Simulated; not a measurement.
# A barrier at the coupled-cluster level

Start structure (CH7MgN, closed shell), relaxed at PBE0-D4/def2-TZVP:

| atom | x (Å) | y (Å) | z (Å) |
| --- | --- | --- | --- |
| Mg1 | 0.2494 | -0.3102 | -0.2233 |
| N2 | 2.1340 | -0.4212 | -0.0433 |
| C3 | -1.8011 | -0.3449 | -0.5749 |
| H4 | 0.6590 | 1.5641 | 1.3222 |
| H5 | -0.0880 | 1.5348 | 1.3967 |
| H6 | 2.7084 | -0.0013 | 0.6728 |
| H7 | 2.7524 | -0.9699 | -0.6233 |
| H8 | -2.3673 | -0.5391 | 0.3425 |
| H9 | -2.1610 | 0.6085 | -0.9765 |
| H10 | -2.0860 | -1.1206 | -1.2931 |

The step: CH₅MgN ([CH3][Mg][NH2]) + H₂ → CH₄Mg ([CH3][MgH]) + NH₃ (still joined by a long Mg–N bond); bonds formed: Mg1–H5, N2–H4; bonds broken: H4–H5; bonds weakened to dative contacts: Mg1–N2. Program: an electronic-structure code. Basis: def2-TZVPP and def2-QZVPP. Cores are frozen in the correlated methods. The outer core shell of Li, Na, Mg and K is correlated. The def2 sets are not built for correlating such inner shells, so the correlated values are less sure here. Extrapolation: Hartree–Fock as exp(−7.88 √X), correlation as X^−2.97. Energies below are by CCSD(T) at an estimated basis limit (MP2 extrapolated from triple and quadruple zeta, plus CCSD(T) − MP2 in triple zeta).

(1) What are the electronic barrier and the energy of the step, from the start structure to the end structure? (Judge from chemistry; the value comes from the calculation.)

No T1 diagnostic of these runs exceeds 0.011.

Answers

(1) The calculation gives: Barrier 15.92 kcal/mol; step energy -6.31 kcal/mol (downhill); reverse barrier, their difference, 22.23 kcal/mol. Barrier and step energy count from the start structure, the reverse barrier from the end structure.

The saddle point: One imaginary mode of 1060i cm⁻¹.
| pair | start (Å) | saddle (Å) | end (Å) |
| --- | --- | --- | --- |
| Mg1–H5 | 2.48 | 1.98 | 1.74 |
| N2–H4 | 2.83 | 1.42 | 1.01 |
| Mg1–N2 | 1.90 | 2.01 | 2.23 |
| H4–H5 | 0.75 | 0.98 | 3.04 |

Zero-point energy (harmonic, PBE0-D4): ZPE is 44.60 kcal/mol at the start and 45.12 kcal/mol at the saddle, so the barrier goes from 15.92 to 16.45 kcal/mol.

Labels in which every atom is bracketed show which atoms are joined, not bond orders.

For scale, one of the runs: CCSD(T)/def2-TZVPP, 192 basis functions, launched by `dft run in.yaml --threads 2 --pin off --events-out ev --progress --plain --max-ram 4352MiB`. The run took 61 s on 2 CPU threads of an Intel Xeon Platinum 8375C (shared host), with 2.4 GiB of host memory at its peak.
